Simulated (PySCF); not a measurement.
C3H3F3.
Atom-mapped SMILES: `[F:1]/[CH:2]=[CH:3]/[CH:4]([F:5])[F:6]` (hydrogens: H7 on C2; H8 on C3; H9 on C4)

Method: core-valence-separated Tamm–Dancoff BHandHLYP/aug-pcX-1 (pcseg-1 on H) in PySCF, non-relativistic, gas phase, PBE0-D3(BJ)/def2-SVP geometry.

Computed fluorine K-edge spectrum, Gaussian lines of 0.5 eV full width, highest printed point 100; it ends one width below the last computed root. Absolute energies from this functional tend to lie a few eV below measured edges; no shift was applied.

(photon energy (eV), absorption): (685.1, 1), (685.2, 3), (685.3, 10), (685.4, 24), (685.5, 46), (685.6, 74), (685.7, 95), (685.8, 100), (685.9, 90), (686.0, 76), (686.1, 70), (686.2, 76), (686.3, 87), (686.4, 95), (686.5, 96), (686.6, 89), (686.7, 77), (686.8, 63), (686.9, 53), (687.0, 48), (687.1, 49), (687.2, 51), (687.3, 54), (687.4, 60), (687.5, 69), (687.6, 78), (687.7, 84), (687.8, 85), (687.9, 80), (688.0, 72)

Task: Where are the maxima, and which lines make them up?

Result: 3 maxima:
- 685.8 eV: F5 (fluorine of a CF2 group), 685.74 eV, f = 0.024, 66 % of the height at the exact maximum; F1 (vinyl fluorine), 685.81 eV, f = 0.011, 31 % of the height at the exact maximum
- 686.5 eV: F6 (fluorine of a CF2 group), 686.32 eV, f = 0.023, 54 % of the height at the exact maximum; F1 (vinyl fluorine), 686.63 eV, f = 0.021, 45 % of the height at the exact maximum
- 687.8 eV: F1 (vinyl fluorine), 687.82 eV, f = 0.016, 52 % of the height at the exact maximum; F5 (fluorine of a CF2 group), 687.66 eV, f = 0.007, 20 % of the height at the exact maximum; F6 (fluorine of a CF2 group), 687.50 eV, f = 0.011, 17 % of the height at the exact maximum

Further lines of some strength in the range: F6, 687.06 eV, f = 0.006; F5, 687.17 eV, f = 0.007.

Roots within 0.03 eV on the same or equivalent atoms count as one line; shares under 12 % aren't listed.

Vibrational structure and lifetime widths aren't in the curve. The ionisation threshold wasn't computed; near and above it a finite basis only mimics Rydberg series and continuum.

Hardware: one thread, Arm Neoverse V1 (aarch64), shared host. Cost: 14 s of wall time, 0.76 GiB resident at most.

Conformer computed: `[F:1]/[CH:2]=[CH:3]/[CH:4]([F:5])[F:6]`: C2–C3–C4–F5 -122°.

One conformer stands for the species.
